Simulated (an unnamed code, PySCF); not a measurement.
Atom: chlorine atom, Cl (charge 0, doublet).

Quantity: ionisation energy (to the triplet state of charge +1; each state is the SCF solution reached for its spin), in eV. Cores are frozen in the correlated levels unless marked. UHF or UKS for open shells. No spin-orbit coupling. No relativistic terms. CBS marks a two-point X^-3 extrapolation of the correlation energy; Hartree-Fock from the larger set. The bracket is a focal-point correction in the basis named.

```csv
level,program,ionisation energy (eV),minus last row
HF/def2-TZVPPD,unnamed code,11.77,-1.22
HF/def2-QZVPPD,unnamed code,11.76,-1.23
SVWN5/def2-TZVPD,unnamed code,13.21,0.22
MP2/aug-cc-pVQZ,unnamed code,12.87,-0.12
RI-MP2/aug-cc-pV(T+d)Z,unnamed code,12.77,-0.22
"RI-MP2/CBS(aug-cc-pV(T+d)Z,aug-cc-pV(Q+d)Z)",unnamed code,12.95,-0.04
CCSD(T)/aug-cc-pV(T+d)Z,unnamed code,12.78,-0.21
"RI-MP2/CBS(aug-cc-pV(T+d)Z,aug-cc-pV(Q+d)Z)+[CCSD(T)-MP2]/aug-cc-pV(T+d)Z",unnamed code,12.96,-0.03
"RI-MP2/CBS(def2-TZVPPD,def2-QZVPPD)+[CCSD(T)-MP2]/def2-TZVPPD",unnamed code,12.94,-0.05
"CCSD(T)/CBS(aug-cc-pV(T+d)Z,aug-cc-pV(Q+d)Z)",unnamed code,12.99,0.00
```

For comparison, minus the highest occupied orbital energy (PySCF): 8.25 eV at BP86/def2-TZVPD, 9.67 eV at PW6B95/def2-TZVPD, 8.23 eV at M06-L/def2-TZVPD.

The unnamed code is a program for electronic structure.
